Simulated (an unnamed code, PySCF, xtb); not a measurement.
Homolysis of single bonds, series allenyl-X. All species are isolated molecules in the gas phase. One relaxed conformer stands for each flexible species; it need not be the lowest. Strings in code marks are SMILES.

Quantity: homolytic bond dissociation enthalpy at 298 K (no spin–orbit term), in kcal/mol. The restricted reference of `C=C=CBr` and `C=C=CC=O` is unstable towards unrestricted orbitals. Enthalpy corrections at 298 K come from GFN2-xTB frequencies (xtb).

Level 1: B3LYP/3-21G // B3LYP-D3(BJ)/def2-TZVP (PySCF)
Level 2: B3LYP/6-31G* // B3LYP-D3(BJ)/def2-TZVP (PySCF)
Level 3: BP86/6-31G* // B3LYP-D3(BJ)/def2-TZVP (PySCF)
Level 4: HF/def2-TZVPP // B3LYP-D3(BJ)/def2-TZVP (unnamed code)

| species | level 1 | level 2 | level 3 | level 4 |
|---|---|---|---|---|
| C–S bond of `C=C=CS`, giving `[CH]=C=C` and `[SH]` | ? | 61.0 | ? | 29.8 |
| C–Si bond of `C=C=C[SiH3]`, giving `[CH]=C=C` and `[SiH3]` | 72.1 | 75.4 | 76.3 | 52.7 |
| C–O bond of `C=C=CO`, giving `[CH]=C=C` and `[OH]` | 83.2 | 84.8 | 91.4 | 42.1 |
| C–C bond of `C=C=CC=O`, giving `[CH]=C=C` and `[CH]=O` | 78.0 | ? | 80.5 | 51.1 |
| C–Br bond of `C=C=CBr`, giving `[Br]` and `[CH]=C=C` | 58.0 | 58.8 | 64.9 | ? |
| C–O bond of `C=C=CCO`, giving `[CH2]C=C=C` and `[OH]` | 75.9 | ? | 82.2 | 39.6 |
| C–S bond of `C=C=CSC`, giving `C[S]` and `[CH]=C=C` | 51.3 | 59.6 | ? | 29.8 |
| C–C bond of `C=C=CCC`, giving `[CH2]C` and `[CH]=C=C` | ? | 76.1 | 78.7 | ? |

Task: What belongs in the gaps?

Result: 
- C–S bond of `C=C=CS`, giving `[CH]=C=C` and `[SH]`, level 1: 52.8
- C–S bond of `C=C=CS`, giving `[CH]=C=C` and `[SH]`, level 3: 66.4
- C–C bond of `C=C=CC=O`, giving `[CH]=C=C` and `[CH]=O`, level 2: 77.7
- C–Br bond of `C=C=CBr`, giving `[Br]` and `[CH]=C=C`, level 4: 25.1
- C–O bond of `C=C=CCO`, giving `[CH2]C=C=C` and `[OH]`, level 2: 77.5
- C–S bond of `C=C=CSC`, giving `C[S]` and `[CH]=C=C`, level 3: 64.5
- C–C bond of `C=C=CCC`, giving `[CH2]C` and `[CH]=C=C`, level 1: 76.5
- C–C bond of `C=C=CCC`, giving `[CH2]C` and `[CH]=C=C`, level 4: 46.2
